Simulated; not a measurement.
Reaction (substitution at a C–C bond): `CC(N)CO` + `N=C=O` → `O=C=NCO` + `CCN`

Program: an electronic-structure code. Geometries: PBE0-D4/def2-TZVP. ΔE: electronic, gas phase. CCSD(T)/CBS is the MP2 limit (def2-TZVPP, def2-QZVPP) plus CCSD(T) − MP2 in def2-TZVPP, frozen cores. This one scheme is used for every species. Functionals use def2-TZVPP. HSE06 is defined as in plane-wave codes. Each species was taken in one conformer, which may not be the lowest.

**Question.** Is it downhill or uphill in electronic energy at CCSD(T)/CBS, and by how much? (Estimate.)

**Answer.** The program gave: Uphill: ΔE = +37.8 kJ/mol.

**Question.** What do these levels give: revPBE-D4, BLYP-D4, HSE06-D4, CAM-B3LYP-D4, ωB97X-V, B2PLYP, CAM-B3LYP, HF/def2-TZVPP, MP2/def2-TZVPP, HF/def2-QZVPP, SCS-MP2/def2-QZVPP, CCSD/CBS(def2)? (Estimate.)

**Answer.** Computed: revPBE-D4 31.6, BLYP-D4 27.0, HSE06-D4 31.9, CAM-B3LYP-D4 31.3, ωB97X-V 33.8, B2PLYP 28.1, CAM-B3LYP 27.7, HF/def2-TZVPP 19.4, MP2/def2-TZVPP 38.3, HF/def2-QZVPP 19.0, SCS-MP2/def2-QZVPP 33.4, CCSD/CBS(def2) 36.3 kJ/mol.

Largest T1 diagnostic among the species: 0.018.

The D4 term adds +6.7 kJ/mol with B3LYP and +3.6 kJ/mol with PBE0; it sums over pairs of atoms, weighted by their polarisabilities, and B3LYP, whose exchange is more repulsive, gets the larger term. At CCSD(T), def2-SVP lies −4.1 kJ/mol from the extrapolated value and def2-TZVPP −0.7 kJ/mol.

B3LYP here is the variant with VWN-RPA as its local correlation; programs differ in this.

Wall times of runs on species here (4 to 14 atoms): BLYP-D4/def2-TZVPP single point (4 runs), 0.95 to 2.4 s each; CAM-B3LYP-D4/def2-TZVPP single point (4 runs), 1.2 to 3.9 s each; MP2/def2-QZVPP single point (3 runs), 8.5 to 38 s each; PBE0-D4/def2-TZVP vibrational analysis (4 runs), 16 s to 3.3 min each. They ran on 2 to 4 threads of Arm Neoverse V1 or Arm Neoverse V2 (where recorded). Some hosts were shared, and the program was a development build.
